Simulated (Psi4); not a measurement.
# AlNH3S (SMILES [NH2][Al][SH]): UHF/aug-pcseg-3 (density fitting, sweep point 4)

What is the energy change on altering one bond length of AlNH3S at UHF/aug-pcseg-3 (density fitting, sweep point 4)? 

Program for the calculation: Psi4 1.11.

**1. The molecule**

AlNH3S: 6 atoms, total charge 0, spin state doublet. As SMILES, `[NH2][Al][SH]`. The shape is that of a PBE0-D4/def2-TZVP optimisation. This is one conformer, not always the lowest.

Bond lengths: N1–Al2 1.770 Å, Al2–S3 2.208 Å, N1–H4 1.009 Å, N1–H5 1.007 Å, S3–H6 1.343 Å. Angles: N1–Al2–S3 115.8°, Al2–N1–H4 125.1°, Al2–N1–H5 124.5°, Al2–S3–H6 93.4°, H4–N1–H5 110.4°.

**2. The energy at UHF/aug-pcseg-3 (density fitting, sweep point 4)**

The input, input.inp:

```
memory 1.6 GB

molecule m {
  0 2
  N     -0.909500     0.196700    -0.977100
  Al     0.142900    -0.793800     0.045400
  S      1.372100     0.308200     1.511800
  H     -0.980700     1.201900    -0.933300
  H     -1.523300    -0.168400    -1.686700
  H      1.940700    -0.808600     1.993700
  symmetry c1
}

set basis aug-pcseg-3
set reference uhf
set puream true
set scf_type df
set maxiter 150

e, wfn = energy('scf', return_wfn=True)
```

Launch:

```bash
$ psi4 -n 1 input.inp input.out
```

input.out:

```text
[...]
  Running in c1 symmetry.
[...]
  Nuclear repulsion =  122.153683006682357
[...]
  Multiplicity = 2
[...]
  Nalpha       = 20
  Nbeta        = 19
[...]
    Number of basis functions: 410
[...]
   @DF-UHF iter   1:  -695.57554043669154   -7.26835e-01   1.50060e-03 ADIIS/DIIS
[...]
   @DF-UHF iter   8:  -695.75830635252726   -8.69119e-07   5.80948e-07 DIIS
[...]
   @S^2 Observed:                7.541445154E-01
[...]
    Orbital Energies [Eh]
    ---------------------
    Alpha Occupied:
       1A    -91.886362     2A    -58.431217     3A    -15.530946
       4A     -8.931199     5A     -6.613730     6A     -6.612250
       7A     -6.611014     8A     -4.893399     9A     -3.209912
      10A     -3.205624    11A     -3.204133    12A     -1.114809
      13A     -0.947143    14A     -0.647061    15A     -0.605999
      16A     -0.531709    17A     -0.459566    18A     -0.412140
      19A     -0.372299    20A     -0.310833
    Alpha Virtual:
      21A      0.016263    22A      0.018050    23A      0.019526
      24A      0.024505    25A      0.038812    26A      0.047105
[...]
  @DF-UHF Final Energy:  -695.75830635252726
   => Energetics <=
    Nuclear Repulsion Energy =            122.1536830066823569
    One-Electron Energy =               -1207.1846604084926184
    Two-Electron Energy =                 389.2726710492830193
    Total Energy =                       -695.7583063525273701
  UHF NO Occupations:
  HONO-2 :   18  A 1.9994751
  HONO-1 :   19  A 1.9986983
[...]
 Multipole Moments:
 ------------------------------------------------------------------------------------
     Multipole            Electronic (a.u.)      Nuclear  (a.u.)        Total (a.u.)
 ------------------------------------------------------------------------------------
 L = 1.  Multiply by 2.5417464519 to convert [e a0] to [Debye]
 Dipole X            :          1.1270497           -1.4863442           -0.3592945
 Dipole Y            :         -1.5437179            1.1701747           -0.3735432
 Dipole Z            :          1.0370748           -1.4718384           -0.4347636
 Magnitude           :                                                    0.6764958
[...]
```

It took 8.7 s on 1 thread of Intel Xeon Platinum 8488C (Sapphire Rapids), shared host; peak memory 0.9 GiB.

**3. The distorted shape at the same level**

The input, input.dat:

```
memory 1.6 GB

molecule system {
  0 2
  N     -1.155335    -0.023695    -1.270374
  Al    -0.102935    -1.014195    -0.247874
  S      1.372100     0.308200     1.511800
  H     -1.226535     0.981505    -1.226574
  H     -1.769135    -0.388795    -1.979974
  H      1.940700    -0.808600     1.993700
  symmetry c1
}

set reference uhf
set puream true
set scf_type df
set maxiter 150

result, w = energy("scf/aug-pcseg-3", return_wfn=True)
```

Launch:

```bash
$ psi4 input.dat output.dat -n 1
```

output.dat:

```text
[...]
  Running in c1 symmetry.
[...]
  Nuclear repulsion =  111.228210388718594
[...]
  Multiplicity = 2
[...]
  Nalpha       = 20
  Nbeta        = 19
[...]
    Number of basis functions: 410
[...]
   @DF-UHF iter   1:  -695.53978381626314   -9.22993e-01   1.50788e-03 ADIIS/DIIS
[...]
   @DF-UHF iter  11:  -695.73231924174513   -2.58445e-07   2.06566e-07 DIIS
[...]
   @S^2 Observed:                7.719328034E-01
[...]
    Orbital Energies [Eh]
    ---------------------
    Alpha Occupied:
       1A    -91.878349     2A    -58.464901     3A    -15.546245
       4A     -8.919326     5A     -6.603973     6A     -6.599855
       7A     -6.598791     8A     -4.922671     9A     -3.238006
      10A     -3.234584    11A     -3.231866    12A     -1.129120
      13A     -0.914651    14A     -0.659972    15A     -0.615905
      16A     -0.506425    17A     -0.428759    18A     -0.421604
      19A     -0.349351    20A     -0.326962
    Alpha Virtual:
      21A      0.013044    22A      0.017227    23A      0.017303
      24A      0.025431    25A      0.038145    26A      0.042596
[...]
  @DF-UHF Final Energy:  -695.73231924174513
   => Energetics <=
    Nuclear Repulsion Energy =            111.2282103887185940
    One-Electron Energy =               -1185.2306567786258711
    Two-Electron Energy =                 378.2701271481620324
    Total Energy =                       -695.7323192417451310
  UHF NO Occupations:
  HONO-2 :   18  A 1.9996095
  HONO-1 :   19  A 1.9900575
[...]
 Multipole Moments:
 ------------------------------------------------------------------------------------
     Multipole            Electronic (a.u.)      Nuclear  (a.u.)        Total (a.u.)
 ------------------------------------------------------------------------------------
 L = 1.  Multiply by 2.5417464519 to convert [e a0] to [Debye]
 Dipole X            :          0.6529369           -1.4530415           -0.8001046
 Dipole Y            :         -1.9134563            1.2000311           -0.7134252
 Dipole Z            :          0.4781404           -1.4321092           -0.9539689
 Magnitude           :                                                    1.4349911
[...]
```

Run time: 9.6 s. Hardware: 1 thread of Intel Xeon Platinum 8488C (Sapphire Rapids), shared host; peak memory 0.89 GiB.

**4. Results**

Level: UHF/aug-pcseg-3 (density fitting, sweep point 4).

```
                                                          quantity          value
                                         first shape: total energy  -695.75831 Eh
                                        first shape: dipole moment         1.72 D
                   first shape: HOMO energy (highest over α and β)       -8.46 eV
                    first shape: LUMO energy (lowest over α and β)        0.20 eV
                                                 first shape: ⟨S²⟩          0.754
                                     distorted shape: total energy  -695.73232 Eh
                                    distorted shape: dipole moment         3.65 D
               distorted shape: HOMO energy (highest over α and β)       -8.90 eV
                distorted shape: LUMO energy (lowest over α and β)       -0.16 eV
                                             distorted shape: ⟨S²⟩          0.772
energy change with the Al2–S3 bond stretched from 2.208 to 2.650 Å       0.707 eV
```

What this shows: With the Al2–S3 bond stretched from 2.208 to 2.650 Å the energy rises by 0.71 eV (68.2 kJ/mol). The first shape isn't relaxed at this level, so the change isn't measured from a minimum.
